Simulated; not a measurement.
Cu2, closed-shell singlet (the spin of the measured ground state), most abundant isotopes (62.9296 and 62.9296 u). Constants from fifth-degree fits in 1/R to seven points on the lowest solution found; no spin–orbit coupling, no relativity up to Kr; ω_e x_e and α_e move by some per cent with the fit.

Correlated levels freeze the inner cores; with def2 sets outer-core shells near the valence are correlated too. CBS(a, b) extrapolates the correlation energy as X⁻³ and adds the Hartree–Fock energy of set b.

The values were computed with an electronic-structure code (Gaussian orbitals). Each number belongs to the level named beside it.

```json
[
 {"level": "PBE/def2-TZVPP", "r_e (Å)": "2.2632", "ω_e (cm⁻¹)": "255.1", "ω_e x_e (cm⁻¹)": "1.03", "α_e (cm⁻¹)": "0.000580"},
 {"level": "CCSD(T)/CBS(def2-TZVPP, def2-QZVPP)", "r_e (Å)": "2.2325", "ω_e (cm⁻¹)": "253.5", "ω_e x_e (cm⁻¹)": "0.674", "α_e (cm⁻¹)": "0.000531"}
]
```

D_e from total energies of the atoms and the molecule: 2.10 eV at PBE/def2-TZVPP.

Q: Derive the rotational constants, the centrifugal constant, the fundamental, the zero-point energy and the force constant, and test the Morse rule for the well depth.

A: 
μ = 31.46480 u.
- PBE/def2-TZVPP: B_e = 16.8576/(μ r_e²) = 0.10460 cm⁻¹; B₀ = B_e − α_e/2 = 0.10431 cm⁻¹; D = 4B_e³/ω_e² = 7.04e-08 cm⁻¹; fundamental ω_e − 2ω_e x_e = 253 cm⁻¹; zero-point energy ω_e/2 − ω_e x_e/4 = 127 cm⁻¹; k = μ(2πcω_e)² = 121 N/m; a Morse well would hold ω_e²/(4ω_e x_e) = 1.95 eV against the computed D_e of 2.10 eV
- CCSD(T)/CBS(def2-TZVPP, def2-QZVPP): B_e = 16.8576/(μ r_e²) = 0.10750 cm⁻¹; B₀ = B_e − α_e/2 = 0.10723 cm⁻¹; D = 4B_e³/ω_e² = 7.73e-08 cm⁻¹; fundamental ω_e − 2ω_e x_e = 252 cm⁻¹; zero-point energy ω_e/2 − ω_e x_e/4 = 127 cm⁻¹; k = μ(2πcω_e)² = 119 N/m

Measured for the ground state: r_e 2.2197 Å [Huber and Herzberg (1979), NIST Chemistry WebBook]; ω_e 266.5 cm⁻¹ [compilation of Schultz, Zhao and Truhlar].

The program is a code for electronic structure.
